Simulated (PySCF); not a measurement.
2-fluoro-1-methylenecyclopropane, C4H5F.
Structure used (PBE0-D3(BJ)/def2-SVP), in Å, numbered top down from 1:
```xyz
10
C4H5F angstrom
C      1.6127   -0.5639    0.2502
C      0.3814   -0.1778   -0.0415
C     -0.5112    0.8031   -0.6789
C     -1.0568   -0.3696    0.1062
F     -1.6489   -0.1320    1.3041
H      1.7943   -1.4379    0.8822
H      2.4833   -0.0172   -0.1241
H     -0.5875    1.7852   -0.1974
H     -0.6471    0.8159   -1.7667
H     -1.5570   -1.1790   -0.4395
```

Computed with PySCF 2.14.0, density-fitted response routines, TDDFT wB97X-D/def2-SVPD, vertical, gas phase, core orbitals frozen in the response.

Frontier orbitals with the atoms that hold most of them (Löwdin shares over 4%, at most four atoms; ? is withheld):

```csv
orbital,ε (eV),atoms
LUMO+2,3.13,"C3 21%, C1 19%, H9 16%, H6 13%"
LUMO+1,2.51,"C1 27%, C3 18%, C2 10%, C4 9%"
LUMO,1.21,?
HOMO,?,?
HOMO-1,-10.29,"C2 25%, C4 23%, F5 17%, C3 12%"
HOMO-2,-10.79,"C3 34%, C4 18%, F5 17%, C2 13%"
HOMO-3,-13.26,"F5 44%, C4 13%, C3 10%, C1 8%"
```

Give the leading atoms of the HOMO.

C1 (bonded to C and 2 H) 38%; C2 (bonded to 3 C) 36%; C3 (bonded to 2 C and 2 H) 8%.

Which atoms hold the LUMO, and with what shares?

C1 (bonded to C and 2 H) 29%; C2 (bonded to 3 C) 26%; C4 (bonded to 2 C, F and H) 9%; C3 (bonded to 2 C and 2 H) 8%.

What is the HOMO energy, and the HOMO–LUMO gap?

ε(HOMO) = -9.76 eV; the gap is 10.97 eV (0.4031 hartree).

How does S1 compare with the orbital gap of 10.97 eV?

S1 is at 6.20 eV (f = 0.0006), 4.77 eV below the gap, made of HOMO-1→LUMO (95%). Its leading pair isn't HOMO and LUMO; the energies of that pair differ by 11.50 eV. Without the coupling terms of the response equations the lowest excitation would equal the gap.

One configuration dominates each of S1, S2, S4 and S5. Which, and how do the shares of the two leading atoms of either orbital change from the occupied to the empty one?

- S1 (6.20 eV, f 0.0006), HOMO-1→LUMO (95%): C2 25% → 26%, C4 23% → 9%, C1 at most 13% → 29%
- S2 (6.71 eV, f 0.062), HOMO-2→LUMO (71%): C3 34% → 8%, C4 18% → 9%, C1 at most 14% → 29%, C2 13% → 26%
- S4 (7.92 eV, f 0.050), HOMO→LUMO+1 (88%): C1 38% → 27%, C2 36% → 10%, C3 8% → 18%
- S5 (8.58 eV, f 0.019), HOMO-1→LUMO+1 (86%): C2 25% → 10%, C4 23% → 9%, C1 at most 13% → 27%, C3 12% → 18%

Löwdin shares depend on the basis, the more so with diffuse functions.

The TDDFT wB97X-D/def2-SVPD run behind this (10 atoms in its input) took 70 s of wall time on one thread (processor not recorded).
